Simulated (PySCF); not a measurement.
# CH3S− (SMILES C[S-]): wB97X-V/STO-3G

Aim: the vertical ionisation energy of CH3S− at wB97X-V/STO-3G, from 2 runs. Input form: a Python script.

Program for the calculation: PySCF 2.14.0.

10 further runs of the same task are left out: 1 that didn't finish, 9 set aside as unsound or not needed.

## (1) Starting point

The species is CH3S− (5 atoms), meant as a singlet with charge -1. As SMILES, `C[S-]`. Geometry: relaxed at GFN2-xTB.

Bond lengths: C1–S2 1.805 Å, C1–H3 1.097 Å, C1–H4 1.096 Å, C1–H5 1.097 Å. Angles: S2–C1–H3 110.5°, S2–C1–H4 110.5°, S2–C1–H5 110.5°, H3–C1–H4 108.4°, H3–C1–H5 108.4°, H4–C1–H5 108.4°.

## (2) The energy at wB97X-V/STO-3G

Contents of calc.py:

```python
# C[S-]
from pyscf import gto, dft

mol = gto.M(
    atom='''
C   -0.112660   0.025830   0.060890
S    1.442490  -0.332230  -0.782910
H   -0.264190  -0.667200   0.897190
H   -0.956990  -0.075470  -0.630950
H   -0.108640   1.049080   0.455770
''',
    verbose=3,
    charge=-1,
    max_memory=1860,
    basis='sto-3g',
)

myscf = dft.RKS(mol, xc='wb97x-v')
myscf.conv_tol = 1e-10
myscf.nlcgrids.level = 1
myscf.grids.level = 5
myscf.kernel()
if not myscf.converged:
    myscf = myscf.newton().run(myscf.mo_coeff, myscf.mo_occ)

e_tot = myscf.e_tot
print(f'total energy: {e_tot:.8f} hartree')
```

Run with:

```bash
$ OMP_NUM_THREADS=1 python calc.py
```

What it wrote:

```text
converged SCF energy = -432.955870360011
total energy: -432.95587036 hartree
```

It took 23 s on 1 thread of Intel Xeon Platinum 8259CL at 2.50GHz (Skylake/Cascade Lake), shared host; peak memory 0.19 GiB.

## (3) Doublet neutral CH3S at the same level

Contents of calc.py:

```python
from pyscf import gto, dft

mol = gto.M(
    atom='''
C     -0.212897     0.048812     0.115065
S      2.725911    -0.627824    -1.479485
H     -0.499247    -1.260825     1.695443
H     -1.808449    -0.142618    -1.192323
H     -0.205300     1.982474     0.861280
''',
    verbose=3,
    basis='sto-3g',
    spin=1,
    unit='bohr',
    max_memory=1860,
)

mf = dft.UKS(mol, xc='wb97x-v')
mf.nlcgrids.level = 1
mf.grids.level = 5
mf.conv_tol = 1e-10
mf.kernel()
if not mf.converged:
    mf = mf.newton().run(mf.mo_coeff, mf.mo_occ)

e_final = mf.e_tot
print('E(%s) = %.9f' % ('WB97X-V', e_final))
```

Run with:

```bash
$ OMP_NUM_THREADS=1 python calc.py
```

What it wrote:

```text
WARN: HOMO -0.221399759298853 >= LUMO -0.221399759298852

converged SCF energy = -433.110090253732  <S^2> = 0.75084405  2S+1 = 2.0008439
E(WB97X-V) = -433.110090254
```

Run time: 28 s. Hardware: 1 thread of Intel Xeon Platinum 8259CL at 2.50GHz (Skylake/Cascade Lake), shared host; peak memory 0.2 GiB.

## (4) Outcome

At wB97X-V/STO-3G:

```
                                                            quantity          value
                                         singlet CH3S−: total energy  -432.95587 Eh
                                          singlet CH3S−: HOMO energy        5.71 eV
                                          singlet CH3S−: LUMO energy       20.92 eV
singlet CH3S−: HOMO–LUMO gap (to an unbound level, set by the basis)       15.22 eV
                                  doublet neutral CH3S: total energy  -433.11009 Eh
                                 doublet neutral CH3S: dipole moment         0.72 D
            doublet neutral CH3S: HOMO energy (highest over α and β)       -5.27 eV
             doublet neutral CH3S: LUMO energy (lowest over α and β)        2.78 eV
                                          doublet neutral CH3S: ⟨S²⟩          0.751
                 vertical detachment energy (to the doublet neutral)      -4.197 eV
```

What this shows: The species is unbound against losing an electron at this level, by 4.20 eV (−405 kJ/mol); missing correlation or diffuse functions can give that sign where the real anion is bound. In a minimal basis such a difference can be off by several eV, whatever the method. The HOMO (singlet CH3S−) lies at positive energy, 5.71 eV; only total energies tell whether the electron is bound.
